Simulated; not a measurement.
Elastic constant C66 (GPa) of solids drawn from the class of elemental solids other than molecular ones, at two levels: PBE (plane waves, PAW), and r²SCAN (PAW).

| solid | PBE | r²SCAN | shift (%) |
|---|---|---|---|
| hcp Tl | 2.44 | 1.73 | -29 |
| body-centred tetragonal In | 2.77 | 4.27 | +54 |
| hcp Be | 150 | 160 | +6.7 |
| hcp Sc | 31.5 | 28.4 | -9.8 |
| hcp Ru | 193 | 206 | +6.7 |
| hcp Tc | 135 | 136 | +0.7 |
| hcp Re | 171 | 175 | +2.3 |
| hcp Os | 255 | 273 | +7.1 |
| hcp Zn | 69.0 | 88.6 | +28 |
| hcp Cd | 22.8 | 43.6 | +91 |

The shifts run from -29 % to +91 %, with a median of +6.7 %.

Over all 10 rows r²SCAN is the larger in 8.

The program's runs of these crystals have no spin polarisation. A magnetic state wasn't tried for hcp Sc with meta-GGA or hybrid levels, which favour moments.

Spin–orbit coupling is left out, also for the solids with elements from indium on (hcp Tl, body-centred tetragonal In, hcp Re, hcp Os); its size isn't shown.

Each level is taken at its own relaxed cell. The program's density-functional and Hartree–Fock values are scalar-relativistic unless marked +SOC, with PAW data made under PBE.
